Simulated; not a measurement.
Input (RI-MP2/cc-pVQZ):
A basis named .json is the Basis Set Exchange file of that set.

Input:
```yaml
crystal:
  periodic: [false, false, false]
  atoms:
    - {symbol: C, position_ang: [0.13024566, 0.85108141, -0.45470947]}
    - {symbol: O, position_ang: [-0.00376065, -0.00303305, 0.86250643]}
    - {symbol: C, position_ang: [0.02493219, -0.64005001, -0.38613383]}
    - {symbol: H, position_ang: [-0.92028812, 1.20080584, -0.62002850]}
    - {symbol: H, position_ang: [-0.89689779, -1.18874982, -0.64519838]}
    - {symbol: H, position_ang: [0.91620393, -1.25398011, -0.58976473]}
basis:
  gaussian:
    orbitals: cc-pVQZ
    fitting: {mean_field: def2-universal-jkfit, correlation: cc-pVQZ-RIFIT.json}
total_charge: -1
magnetization: {spin_polarized: false}
correlation: {method: mp2, electrons: outside_noble_gas}
```

Output:

```
Functional definition: HF
integrals: 0.20 GiB planned
281 factors; integrals over basis functions are off by at most 4.2e0 eV
mean field: 0.50 GiB planned
mean field evaluation 1: about -4141.5552 eV, gradient 2.4e1 eV
mean field evaluation 2: about -4142.8569 eV, gradient 1.2e1 eV
mean field evaluation 4: about -4143.1647 eV, gradient 1.4e0 eV
mean field evaluation 8: about -4143.1736 eV, gradient 2.5e-6 eV
mean field -4143.17356246 eV, -152.2588200764 hartree, gradient 2.5e-6 eV, S^2 0.000000; 0 other end points of the search recorded, 0 dependent functions left out
3 core orbitals not correlated
561 factors; their error is unknown
reference -4143.17356246 eV, -152.2588200764 hartree; 9, 9 occupied and 243, 243 virtual orbitals, 561 factors
second order -17.10764812 eV of doubles, -0.00000000 eV of singles
Total energy: -4160.28121058 eV, -152.8875145488 hartree
```

It need not be the lowest isomer of its formula. Whether it binds its extra electron was not tested at this geometry.
